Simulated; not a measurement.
Stretching the Si1–H2 bond in SiH (multiplicity 2 held). Energies count from the point at 1.530 Å.


R- and RO- levels are restricted; in cc, def2 and unpolarised 6-31G sets they are followed outwards from rest. U- levels take the lowest unrestricted solution at each point, which mixes spins at long bonds. Active spaces are followed from rest. Full CI gives the lowest state of the spin. Levels need not reach the same state.

Correlated levels freeze the cores.

The values were computed with an electronic-structure code. Values without a source in brackets are computed.

Energies in kcal/mol.

```csv
R (Å),U-PBE/cc-pV(T+d)Z,RO-B3LYP/cc-pV(T+d)Z,"FIC-NEVPT4(SD) on CASSCF(5,5)/cc-pV(T+d)Z",FCI/cc-pV(T+d)Z
1.224,27.0,25.3,25.3,25.3
1.377,5.7,4.9,4.8,4.7
1.530,0.0,0.0,0.0,0.0
1.683,2.4,3.1,3.2,3.3
1.835,8.8,10.2,10.6,10.5
2.065,21.5,23.6,24.1,23.9
2.294,34.6,37.5,37.2,37.0
2.677,53.6,58.1,54.5,54.3
3.059,64.4,74.4,64.5,64.4
3.518,69.7,88.7,69.6,69.5
4.130,71.5,100.9,71.4,71.3
4.895,71.9,109.2,71.8,71.7
6.118,71.9,115.0,71.9,71.8
```

Doubts at one or more of the structures used: a spin-contaminated determinant (U-PBE/cc-pV(T+d)Z); a restricted determinant that unrestricted orbitals would lower (RO-B3LYP/cc-pV(T+d)Z).
